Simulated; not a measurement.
Input file:

```yaml
crystal:
  periodic: [false, false, false]
  atoms:
    - {symbol: N, position_ang: [0.000000, 0.000000, 0.000000]}
    - {symbol: N, position_ang: [0.000000, 0.000000, 1.266308]}
basis:
  gaussian: {orbitals: pcseg-2, point_charges: [{charge: 0.50, position_ang: [2.535, -0.756, -0.948]}]}
magnetization: {spin_polarized: true, initial_magnetization: 0}
correlation: {method: ccsd_t, electrons: outside_noble_gas}
accuracy: high
output: {forces: true}
```

```sh
$ dft run in.yaml --threads 1 --pin off --events-out ev --progress --plain --max-ram 2393MiB
```

The program prints:

```
877 factors; integrals over basis functions are off by at most 3.3e-9 eV
mean field evaluation 1: about -2962.7456 eV, gradient 7.5e0 eV
mean field evaluation 2: about -2962.7588 eV, gradient 7.5e0 eV
mean field evaluation 4: about -2963.0829 eV, gradient 2.9e0 eV
mean field evaluation 8: about -2963.1173 eV, gradient 1.7e-4 eV
mean field evaluation 16: about -2963.1173 eV, gradient 1.9e-3 eV
mean field evaluation 32: about -2963.7019 eV, gradient 2.1e0 eV
mean field evaluation 64: about -2963.7555 eV, gradient 1.6e-8 eV
mean field evaluation 96: about -2963.6493 eV, gradient 1.7e0 eV
mean field -2963.75549703 eV, -108.9160056104 hartree, gradient 1.5e-8 eV, S^2 0.872489; 5 other end points of the search recorded, 0 dependent functions left out
determinant -2963.75549703 eV, -108.9160056104 hartree, with singles and doubles -2974.00396720 eV, -109.2926299424 hartree
determinant -2963.11725962 eV, -108.8925508179 hartree, with singles and doubles -2974.11871178 eV, -109.2968467277 hartree
2 core orbitals not correlated: weight in the atoms' cores, before any rotation towards them, 1.000 or more for the frozen orbitals, at most 0.000 for the correlated occupied ones
reference -2963.75549703 eV, -108.9160056104 hartree; 5, 5 occupied and 53, 53 virtual orbitals, 877 factors
second order -8.45101382 eV of doubles, -0.00000000 eV of singles
cycle   1  -10.19287600 eV  change   -7.2e-1 eV  update   3.1e-2
cycle   2  -10.22713607 eV  change   -3.4e-2 eV  update   7.9e-3
...
cycle  15  -10.26104713 eV  change    1.8e-7 eV  update   1.5e-7
cycle  16  -10.26104732 eV  change   -1.9e-7 eV  update   8.2e-8
cycle  17  -10.26104689 eV  change    4.4e-7 eV  update   1.4e-7
cycle  18  -10.26104665 eV  change    2.4e-7 eV  update   6.6e-8
cycle  19  -10.26104641 eV  change    2.4e-7 eV  update   3.1e-8
cycle  20  -10.26104628 eV  change    1.3e-7 eV  update   1.9e-8
cycle  21  -10.26104621 eV  change    6.9e-8 eV  update   7.9e-9
cycle  22  -10.26104620 eV  change    7.3e-9 eV  update   2.1e-9
cycle  23  -10.26104620 eV  change    2.0e-9 eV  update  7.0e-10
cycle  24  -10.26104620 eV  change  -2.3e-10 eV  update  3.4e-10
perturbative correction -0.62568842 eV, -0.0229936254 hartree
WARN: the results are in doubt because among natural orbitals full CI differs from the method by -0.084 eV
the calculation of the forces begins
Total energy: -2974.64223165 eV, -109.3160857284 hartree
Atom 0 at     0.000000     0.000000     0.000000 Å, force     0.107317    -0.032005    13.517923 eV/Å
Atom 1 at     0.000000     0.000000     1.266308 Å, force    -0.057725     0.017215   -13.507633 eV/Å
Dipole moment:    -0.056632     0.016889     0.069270 e Å
In doubt: among natural orbitals full CI differs from the method by -0.084 eV
```

Forces (eV/Å):
```
N     0.107  -0.032  13.518
N    -0.058   0.017 -13.508
```

The T1 diagnostic is 0.116.

Ran on 1 thread of Arm Neoverse V1, shared host: 20 s wall, 0.42 GiB peak host memory.
